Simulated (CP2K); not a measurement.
# SiH3Cl (chlorosilane): GFN1-xTB

What is the energy change on altering one bond length of SiH3Cl (chlorosilane) at GFN1-xTB? 

The results are computed with CP2K 2026.2.

11 further runs of the same task are left out: 7 that didn't finish, 4 set aside as unsound or not needed.

## Step 1: The structure to begin with

The species is SiH3Cl (5 atoms), meant as a singlet with charge 0. SMILES: `[SiH3]Cl`. The coordinates come from a PBE0-D4/def2-TZVP relaxation.

Bond lengths: Si1–Cl2 2.054 Å, Si1–H3 1.481 Å, Si1–H4 1.481 Å, Si1–H5 1.481 Å. Angles: Cl2–Si1–H3 108.5°, Cl2–Si1–H4 108.5°, Cl2–Si1–H5 108.5°, H3–Si1–H4 110.4°, H3–Si1–H5 110.4°, H4–Si1–H5 110.4°.

## Step 2: The energy at GFN1-xTB

molecule.xyz reads:

```xyz
5

Si    -0.112000     0.018600    -0.030900
Cl     1.838300    -0.513500     0.329900
H     -0.950900    -0.488300     1.079100
H     -0.534700    -0.585700    -1.314900
H     -0.190800     1.495400    -0.104700
```

mol.inp reads:

```
&GLOBAL
  PROJECT mol
  RUN_TYPE ENERGY
  PRINT_LEVEL MEDIUM
&END GLOBAL

&FORCE_EVAL
  METHOD Quickstep
  &DFT
    &QS
      METHOD XTB
      EPS_DEFAULT 1.0E-10
      &XTB
        GFN_TYPE TBLITE
        &TBLITE
          METHOD GFN1
        &END TBLITE
        CHECK_ATOMIC_CHARGES F
      &END XTB
    &END QS
    &POISSON
      PERIODIC NONE
      POISSON_SOLVER ANALYTIC
    &END POISSON
    &SCF
      SCF_GUESS ATOMIC
      EPS_SCF 1.0E-07
      MAX_SCF 150
      ADDED_MOS 4
      &DIAGONALIZATION
        ALGORITHM STANDARD
      &END DIAGONALIZATION
      &MIXING
        METHOD DIRECT_P_MIXING
        ALPHA 0.4
      &END MIXING
    &END SCF
    &PRINT
      &MOMENTS
        PERIODIC F
        REFERENCE COM
        MAX_MOMENT 1
      &END MOMENTS
      &MO ON
        ENERGIES T
        OCCUPATION_NUMBERS T
        NDIGITS 6
        &EACH
          QS_SCF 0
        &END EACH
        ADD_LAST NUMERIC
      &END MO
      &HIRSHFELD OFF
      &END HIRSHFELD
    &END PRINT
  &END DFT
  &SUBSYS
    &CELL
      ABC 10.8 10.1 10.4
      PERIODIC NONE
    &END CELL
    &TOPOLOGY
      COORD_FILE_NAME molecule.xyz
      COORD_FILE_FORMAT XYZ
      &CENTER_COORDINATES
      &END CENTER_COORDINATES
    &END TOPOLOGY
  &END SUBSYS
&END FORCE_EVAL
```

Run with:

```console
OMP_NUM_THREADS=1 cp2k.psmp mol.inp > mol.out
```

The program printed:

```text
CP2K| version string:                                       CP2K version 2026.2
 CP2K| Input file name                                                   mol.inp

 GLOBAL| Basis set file name                                           BASIS_SET
 GLOBAL| Potential file name                                           POTENTIAL
 GLOBAL| Coordinate file name                                       molecule.xyz
 GLOBAL| Method name                                                        CP2K
 GLOBAL| Project name                                                        mol
 GLOBAL| Run type                                                         ENERGY
 GLOBAL| FFT library                                                       FFTW3
 GLOBAL| Diagonalization library                                       ScaLAPACK
 GLOBAL| Global print level                                               MEDIUM
 GLOBAL| Total number of message passing processes                             1
 GLOBAL| Number of threads for this process                                    1
 GLOBAL| CPU model name                                                  UNKNOWN

 CELL| Volume [angstrom^3]:                                          1134.432000
 CELL| Vector a [angstrom]:      10.800     0.000     0.000   |a| =    10.800000
 CELL| Vector b [angstrom]:       0.000    10.100     0.000   |b| =    10.100000
 CELL| Vector c [angstrom]:       0.000     0.000    10.400   |c| =    10.400000
 CELL| Angle (b,c), alpha [degree]:                                    90.000000
 CELL| Angle (a,c), beta  [degree]:                                    90.000000
 CELL| Angle (a,b), gamma [degree]:                                    90.000000
 CELL| Numerically orthorhombic:                                             YES
 CELL| Periodicity                                                          NONE

 GENERATE|  Preliminary Number of Bonds generated:                             0
 GENERATE|  Achieved consistency in connectivity generation.

                  #####   #####        #     #   #     #       #
                 #     # #     #      #    ##### #     #   # #####  ####
                 #     # #           #       #   ###   #       #   #    #
                 #     #  #####     #        #   #  #  #   #   #   ######
                 #   # #       #   #         #   #   # #   #   #   #
                 #    #  #     #  #          #   #  #  # # #   #    #   #
                  #### #  #####  #           #   ###   ##  #   #     ###

                                   GFN1-xTB
                                 Version 0.0
                            Johann V. Pototschnig

 xTB| Parameter file                                             xTB1_parameters
 xTB| Basis expansion STO-NG                                                   6
 xTB| Basis expansion STO-NG for Hydrogen                                      4
 xTB| Repulsive pair potential accuracy                               0.1000E-09
 xTB| Repulsive enhancement factor                                      0.000000
 xTB| Halogen interaction potential                                            T
 xTB| Halogen interaction potential cutoff radius                         20.000
 xTB| Nonbonded interactions                                                   F
 xTB| vdW potential type:                                              DFTD3(BJ)
 xTB| D3 Dispersion: Parameter                                         dftd3.dat
 xTB| Huckel constants ks kp kd                        1.850     2.250     2.000
 xTB| Huckel constants ksp k2sh                                  2.080     2.850
 xTB| Mataga-Nishimoto exponent                                            2.000
 xTB| Repulsion potential exponent                                         1.500
 xTB| Coordination number scaling kcn(s) kcn(p) kc     0.006    -0.003    -0.005
 xTB| Electronegativity scaling                                           -0.007
 xTB| Halogen potential scaling kxr kx2                          1.300     0.440
 xTB| SCC mixer:                                                       AUTO
 xTB| tblite accuracy:                                                 1.000E+00
 xTB| tblite SCC mixer damping:                                            0.400
 xTB| tblite SCC mixer iterations:                                           250
 xTB| tblite SCC mixer memory:                                               250
 xTB| tblite SCC mixer solver:                                         GVD
 xTB| tblite SCC mixer omega0:                                         1.000E-02
 xTB| tblite SCC mixer min weight:                                     1.000E+00
 xTB| tblite SCC mixer max weight:                                     1.000E+05
 xTB| tblite SCC mixer weight factor:                                  1.000E-02

 ATOMIC KIND INFORMATION

  1. Atomic kind: Si                                    Number of atoms:       1

     Orbital Basis Set                                                 Si_STO-6G

       Number of orbital shell sets:                                           3
       Number of orbital shells:                                               3
       Number of primitive Cartesian functions:                               16
       Number of Cartesian basis functions:                                   10
       Number of spherical basis functions:                                    9
       Norm type:                                                              3

     AE Potential information for                                        Silicon
       Gaussian exponent of the core charge distribution:               1.623245
       Electronic configuration (s p d ...):                       2   2   0   0

  2. Atomic kind: Cl                                    Number of atoms:       1

     Orbital Basis Set                                                 Cl_STO-6G

       Number of orbital shell sets:                                           3
       Number of orbital shells:                                               3
       Number of primitive Cartesian functions:                               16
       Number of Cartesian basis functions:                                   10
       Number of spherical basis functions:                                    9
       Norm type:                                                              3

     AE Potential information for                                       Chlorine
       Gaussian exponent of the core charge distribution:               2.040608
       Electronic configuration (s p d ...):                       2   5   0   0

  3. Atomic kind: H                                     Number of atoms:       3

     Orbital Basis Set                                                 H _STO-7G

       Number of orbital shell sets:                                           2
       Number of orbital shells:                                               2
       Number of primitive Cartesian functions:                               11
       Number of Cartesian basis functions:                                    2
       Number of spherical basis functions:                                    2
       Norm type:                                                              3

     AE Potential information for                                       Hydrogen
       Gaussian exponent of the core charge distribution:              12.500000
       Electronic configuration (s p d ...):                       1   0   0   0

 MOLECULE KIND INFORMATION

 All atoms are their own molecule, skipping detailed information

 TOTAL NUMBERS AND MAXIMUM NUMBERS

  Total number of            - Atomic kinds:                                   3
                             - Atoms:                                          5
                             - Shell sets:                                    12
                             - Shells:                                        12
                             - Primitive Cartesian functions:                 65
                             - Cartesian basis functions:                     26
                             - Spherical basis functions:                     24

  Maximum angular momentum of the orbital basis functions:                     2

 MODULE QUICKSTEP: ATOMIC COORDINATES IN ANGSTROM

   Atom Kind Element         X             Y             Z       Z(eff)     Mass
      1    1 Si   14      4.844300      4.613750      5.287000   4.0000  28.0855
      2    2 Cl   17      6.794600      4.081650      5.647800   7.0000  35.4530
      3    3 H     1      4.005400      4.106850      6.397000   1.0000   1.0079
      4    3 H     1      4.421600      4.009450      4.003000   1.0000   1.0079
      5    3 H     1      4.765500      6.090550      5.213200   1.0000   1.0079

 SCF PARAMETERS         Density guess:                                    ATOMIC
                        --------------------------------------------------------
                        max_scf:                                             150
                        max_scf_history:                                       0
                        max_diis:                                              4
                        --------------------------------------------------------
                        eps_scf:                                        1.00E-07
                        eps_scf_history:                                0.00E+00
                        eps_diis:                                       1.00E-01
                        eps_eigval:                                     1.00E-05
                        --------------------------------------------------------
                        level_shift [a.u.]:                             0.000000
                        added MOs                                        17    0
                        --------------------------------------------------------
                        Mixing method:                           DIRECT_P_MIXING
                        --------------------------------------------------------
                        Smear method:                                FERMI_DIRAC
                        Electronic temperature [K]:                        300.0
                        Electronic temperature [a.u.]:                  9.50E-04
                        Accuracy threshold:                             1.00E-06
                        --------------------------------------------------------
                        No outer SCF

 PW_GRID| Information for grid number                                          1
 PW_GRID| Cutoff [a.u.]                                                      1.0
 PW_GRID| spherical cutoff:                                                   NO
 PW_GRID|   Bounds   1             -4       4                Points:           9
 PW_GRID|   Bounds   2             -4       4                Points:           9
 PW_GRID|   Bounds   3             -4       4                Points:           9
 PW_GRID| Volume element (a.u.^3)   10.50         Volume (a.u.^3)      7655.5267
 PW_GRID| Grid span                                                    FULLSPACE

 POISSON| Solver                                                        ANALYTIC
 POISSON| Periodicity                                                       NONE

 Extrapolation method: initial_guess

 Number of electrons:                                                         14
 Number of occupied orbitals:                                                  7
 Number of molecular orbitals:                                                24

 Number of orbital functions:                                                 24
 Number of independent orbital functions:                                     24

 SCF WAVEFUNCTION OPTIMIZATION

  Step     Update method      Time    Convergence         Total energy    Change
  ------------------------------------------------------------------------------
     1 TBLite/Diag 0.40E+00    0.0     0.23054359        -7.7835512033 -7.78E+00
     2 TBLite/Diag 0.40E+00    0.0     0.16487408        -7.8025155547 -1.90E-02
     3 TBLite/Diag 0.40E+00    0.0     0.01991957        -7.8034030473 -8.87E-04
     4 TBLite/Diag 0.40E+00    0.0     0.00414978        -7.8034201141 -1.71E-05
     5 TBLite/Diag 0.40E+00    0.0     0.00160900        -7.8034211534 -1.04E-06
     6 TBLite/Diag 0.40E+00    0.0     0.00043474        -7.8034213771 -2.24E-07
     7 TBLite/Diag 0.40E+00    0.0     0.00002343        -7.8034213749  2.19E-09
     8 TBLite/Diag 0.40E+00    0.0     0.00005091        -7.8034213787 -3.79E-09
     9 TBLite/Diag 0.40E+00    0.0     0.00000010        -7.8034213787 -4.00E-14
    10 TBLite/Diag 0.40E+00    0.0     0.00000008        -7.8034213787 -6.22E-15

  *** SCF run converged in    10 steps ***

  Core Hamiltonian energy:                                     -7.83875960221928
  Repulsive potential energy:                                   0.03401664486963
  Electrostatic energy:                                         0.00245274881151
  Self-consistent dispersion energy:                            0.00000000000000
  Non-self consistent dispersion energy:                       -0.00113117017945
  Correction for halogen bonding:                               0.00000000000000
  Electronic entropic energy:                                  -0.00000000000000
  Fermi energy:                                                -0.23624626675889

  Total energy:                                                -7.80342137871760
  Total energy (extrapolated to T->0):                         -7.80342137871760

 MULLIKEN POPULATION ANALYSIS

  # Atom   Element   Kind        Atomic population                    Net charge
       1     Si         1                 3.711518                      0.288482
       2     Cl         2                 7.081407                     -0.081407
       3     H          3                 1.069035                     -0.069035
       4     H          3                 1.069018                     -0.069018
       5     H          3                 1.069020                     -0.069020
 # Total charge                          14.000000                     -0.000000

 TB_DIPOLE| Dipole type                                             non-periodic
 TB_DIPOLE| Ref. Point [Bohr]      11.07906423       8.19361534      10.34704433
 TB_DIPOLE| Moment [a.u.]          -0.12517971       0.03418362      -0.02322067
 TB_DIPOLE| Moment [Debye]         -0.31817505       0.08688608      -0.05902106
 TB_DIPOLE| Derivative [a.u.]       0.00000000       0.00000000       0.00000000

 MO| EIGENVALUES AND OCCUPATION NUMBERS
 MO|
 MO|  Index      Eigenvalue [a.u.]        Eigenvalue [eV]             Occupation
 MO|      1              -0.921470             -25.074474               2.000000
 MO|      2              -0.623036             -16.953684               2.000000
 MO|      3              -0.496409             -13.507969               2.000000
 MO|      4              -0.496408             -13.507958               2.000000
 MO|      5              -0.493384             -13.425654               2.000000
 MO|      6              -0.463434             -12.610673               2.000000
 MO|      7              -0.463429             -12.610546               2.000000
 MO|      8              -0.202662              -5.514706               0.000000
 MO|      9              -0.173527              -4.721910               0.000000
 MO|     10              -0.173517              -4.721625               0.000000
 MO|     11              -0.079099              -2.152384               0.000000
 MO|     12              -0.079096              -2.152308               0.000000
 MO|     13              -0.060628              -1.649769               0.000000
 MO|     14              -0.060625              -1.649686               0.000000
 MO|     15              -0.060183              -1.637666               0.000000
 MO|     16              -0.049577              -1.349070               0.000000
 MO|     17              -0.047867              -1.302536               0.000000
 MO|     18              -0.047867              -1.302534               0.000000
 MO|     19               0.056494               1.537270               0.000000
 MO|     20               0.056498               1.537388               0.000000
 MO|     21               0.300582               8.179259               0.000000
 MO|     22               0.944281              25.695192               0.000000
 MO|     23               1.279723              34.823026               0.000000
 MO|     24               1.279963              34.829571               0.000000
 MO| Sum:                                                              14.000000
 MO| E(Fermi):           -0.236246 a.u.         -6.428588 eV
 MO| Band gap:            0.260767 a.u.          7.095841 eV

 ENERGY| Total FORCE_EVAL ( QS ) energy [hartree]             -7.803421378717601

 MEMORY| Estimated peak process memory [MiB]                                 143

 -------------------------------------------------------------------------------
 ----                             MULTIGRID INFO                            ----
 -------------------------------------------------------------------------------
 total grid count     :          1892              cutoff [a.u.]            1.00

 -------------------------------------------------------------------------------
 -                                                                             -
 -                                T I M I N G                                  -
 -                                                                             -
 -------------------------------------------------------------------------------
 SUBROUTINE                       CALLS  ASD         SELF TIME        TOTAL TIME
                                MAXIMUM       AVERAGE  MAXIMUM  AVERAGE  MAXIMUM
 CP2K                                 1  1.0    0.002    0.002    0.019    0.019
 qs_energies                          1  2.0    0.000    0.000    0.012    0.012
 scf_env_do_scf                       1  3.0    0.000    0.000    0.009    0.009
 scf_env_do_scf_inner_loop           10  4.0    0.001    0.001    0.009    0.009
 qs_scf_new_mos                      10  5.0    0.000    0.000    0.008    0.008
 calculate_dm_sparse                 11  6.0    0.000    0.000    0.005    0.005
 cp_dbcsr_plus_fm_fm_t               11  7.0    0.000    0.000    0.005    0.005
 dbcsr_multiply_generic              11  8.0    0.000    0.000    0.004    0.004
 qs_init_subsys                       1  2.0    0.001    0.001    0.003    0.003
 make_m2s                            22  9.0    0.000    0.000    0.002    0.002
 copy_dbcsr_to_fm                    21  6.3    0.000    0.000    0.002    0.002
 dbcsr_complete_redistribute         43  8.2    0.001    0.001    0.001    0.001
 qs_diis_b_step                       9  6.0    0.000    0.000    0.001    0.001
 eigensolver                         11  6.0    0.000    0.000    0.001    0.001
 topology_control                     1  2.0    0.000    0.000    0.001    0.001
 -------------------------------------------------------------------------------

 -------------------------------------------------------------------------------
```

Run time: 0.22 s. Hardware: 1 thread of Arm Neoverse V2, shared host.

[end of part 1 of 2]
